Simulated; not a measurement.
**One shape, several levels: doublet [S2F2]+**

Wanted: a comparison of 6 runs (UHF/3-21G, UHF/6-311+G**, U-r2SCAN0/6-311+G**, UB2PLYP/6-311+G**, USVWN5/6-311+G**, RPA@PBE0/6-311+G**) of doublet [S2F2]+. 

Program for the calculation: unnamed code.

35 further runs of the same task are left out: 35 set aside as unsound or not needed.

**1. Starting point**

[S2F2]+: 4 atoms, total charge +1, spin state doublet. As SMILES of the parent species, `FSSF`. Geometry: relaxed at PBE0-D4/def2-TZVP. That shape belongs to the parent species and isn't relaxed for this state.

Bond lengths: F1–S2 1.631 Å, S2–S3 1.890 Å, S3–F4 1.631 Å. Angles: F1–S2–S3 108.6°, S2–S3–F4 108.6°.

**2. A single-point energy at UHF/3-21G (run 1)**

molecule.yaml reads:

```yaml
crystal:
  periodic: [false, false, false]
  atoms:
    - {symbol: F, position_ang: [-1.783750, -0.199930, -0.621590]}
    - {symbol: S, position_ang: [-0.467670, 0.764150, -0.632370]}
    - {symbol: S, position_ang: [1.044990, -0.276390, -0.184720]}
    - {symbol: F, position_ang: [1.206410, -0.287820, 1.438680]}
basis:
  gaussian:
    orbitals: 3-21G.json
total_charge: 1
magnetization:
  spin_polarized: true
  initial_magnetization: 1
hamiltonian:
  xc: hf
accuracy: high
output: {orbitals: {seedname: orbitals}}
```

The basis set 3-21G is read from a file made from the Basis Set Exchange's data (not shown).

Started as:

```
dft run molecule.yaml --threads 1 --pin off --max-ram 3480MiB --events-out events.jsonl --progress --plain --runs-dir runs
```

The log of the run:

```text
Warning: RAYON_NUM_THREADS=1 ignored (pool sized by the plan → 1); use --threads N
Functional definition: HF
  name "HF"
  exchange = exact_x
  correlation = 0
899 factors; integrals over basis functions are off by at most 3.7e-9 eV
mean field evaluation 1: about -26889.1425 eV, gradient 3.7e1 eV
mean field evaluation 2: about -26889.1513 eV, gradient 3.7e1 eV
mean field evaluation 4: about -26895.0998 eV, gradient 2.9e0 eV
mean field evaluation 8: about -26895.2762 eV, gradient 2.3e-1 eV
mean field evaluation 16: about -26895.2828 eV, gradient 1.6e-2 eV
mean field evaluation 32: about -26895.2828 eV, gradient 1.4e-5 eV
mean field evaluation 64: about -26895.1397 eV, gradient 2.0e0 eV
mean field evaluation 96: about -26894.6114 eV, gradient 1.9e0 eV
mean field evaluation 128: about -26887.5917 eV, gradient 4.0e1 eV
mean field -26895.44560156 eV, -988.3893954696 hartree, gradient 1.9e-8 eV, S^2 0.780374; 6 other end points of the search recorded, 0 dependent functions left out
reference -26895.44560156 eV, -988.3893954696 hartree; 25, 24 occupied and 19, 20 virtual orbitals, 899 factors
Total energy: -26895.44560156 eV, -988.3893954696 hartree
```

Run time: 2.7 s. Hardware: 1 thread of Arm Neoverse V1, shared host; peak memory 0.13 GiB.

**3. A single-point energy at UHF/6-311+G(d,p) (run 2)**

job.yaml reads:

```yaml
crystal:
  periodic: [false, false, false]
  atoms:
    - {symbol: F, position_ang: [-1.783750, -0.199930, -0.621590]}
    - {symbol: S, position_ang: [-0.467670, 0.764150, -0.632370]}
    - {symbol: S, position_ang: [1.044990, -0.276390, -0.184720]}
    - {symbol: F, position_ang: [1.206410, -0.287820, 1.438680]}
basis:
  gaussian:
    orbitals: 6-311+G_st__st_-spherical.json
magnetization:
  spin_polarized: true
  initial_magnetization: 1
total_charge: 1
output:
  orbitals: {seedname: orbitals}
accuracy: high
hamiltonian:
  xc: hf
```

The basis set 6-311+G** is read from a file made from the Basis Set Exchange's data (not shown).

Started as:

```
dft run job.yaml --threads 1 --pin off --max-ram 3480MiB --events-out events.jsonl --progress --plain --runs-dir runs
```

The log of the run, shortened:

```text
Warning: RAYON_NUM_THREADS=1 ignored (pool sized by the plan → 1); use --threads N
[... 2 set-up lines as earlier in the session ...]
[...]
1776 factors; integrals over basis functions are off by at most 3.7e-9 eV
[...]
mean field -27035.46565107 eV, -993.5350373800 hartree, gradient 2.1e-8 eV, S^2 0.781618; 5 other end points of the search recorded, 0 dependent functions left out
reference -27035.46565107 eV, -993.5350373800 hartree; 25, 24 occupied and 79, 80 virtual orbitals, 1776 factors
Total energy: -27035.46565107 eV, -993.5350373800 hartree
```

Wall time 18 s (1 thread of Arm Neoverse V1, shared host); peak memory 0.38 GiB.

Runs 3 to 5 aren't shown in full; the table further down has their settings and results.

**4. A single-point energy at RPA@PBE0/6-311+G(d,p) (run 6)**

input.yaml reads:

```yaml
basis:
  gaussian:
    orbitals: 6-311+G_st__st_-spherical.json
crystal:
  periodic: [false, false, false]
  atoms:
    - {symbol: F, position_ang: [-1.783750, -0.199930, -0.621590]}
    - {symbol: S, position_ang: [-0.467670, 0.764150, -0.632370]}
    - {symbol: S, position_ang: [1.044990, -0.276390, -0.184720]}
    - {symbol: F, position_ang: [1.206410, -0.287820, 1.438680]}
hamiltonian:
  xc: pbe0
total_charge: 1
accuracy: high
correlation:
  method: rpa
  frozen_orbitals: {F: 1, S: 5}
magnetization:
  spin_polarized: true
  initial_magnetization: 1
```

The basis set 6-311+G** is read from a file made from the Basis Set Exchange's data (not shown).

Started as:

```
dft run input.yaml --threads 1 --pin off --max-ram 3480MiB --events-out events.jsonl --progress --plain --runs-dir runs
```

The log of the run, shortened:

```text
Warning: RAYON_NUM_THREADS=1 ignored (pool sized by the plan → 1); use --threads N
Functional definition: PBE0
  name "PBE0"
[...]
1776 factors; integrals over basis functions are off by at most 3.7e-9 eV
[...]
mean field -27081.31982054 eV, -995.2201470271 hartree, gradient 4.0e-8 eV, S^2 0.766728; 2 other end points of the search recorded, 0 dependent functions left out
12 core orbitals not correlated: weight in the atoms' cores, before any rotation towards them, 1.000 or more for the frozen orbitals, at most 0.000 for the correlated occupied ones
reference -27034.13516200 eV, -993.4861428084 hartree; 13, 12 occupied and 79, 80 virtual orbitals, 1776 factors
Total energy: -27060.22098492 eV, -994.4447791192 hartree
```

It took 34 s on 1 thread of Arm Neoverse V1, shared host; peak memory 0.61 GiB.

**5. The series**

```csv
run,level,frozen core orbitals,energy (Eh),HOMO energy (eV),LUMO energy (eV),⟨S²⟩,wall time
1,UHF/3-21G,–,-988.389395,-18.72,-9.75,0.780,2.7 s
2,UHF/6-311+G**,–,-993.535037,-18.71,-9.41,0.782,18 s
3,U-r2SCAN0/6-311+G**,–,-995.502949,-15.91,-13.47,0.775,80 s
4,UB2PLYP/6-311+G**,12,-995.277927,-16.75,-12.18,0.773,71 s
5,USVWN5/6-311+G**,–,-991.741002,-14.68,-14.54,0.752,8.4 s
6,RPA@PBE0/6-311+G**,12,-994.444779,–,–,0.767,34 s
```

**6. Summary of results**

| quantity | value |
| --- | --- |
| run 6: total energy | -994.44478 Eh |
| run 6: RPA correlation energy (valence) | -958.6 mEh |
| run 6: ⟨S²⟩ of the reference determinant | 0.767 |

Totals of different functionals can't be ranked against each other. All runs together took 3.6 min, the longest 80 s.
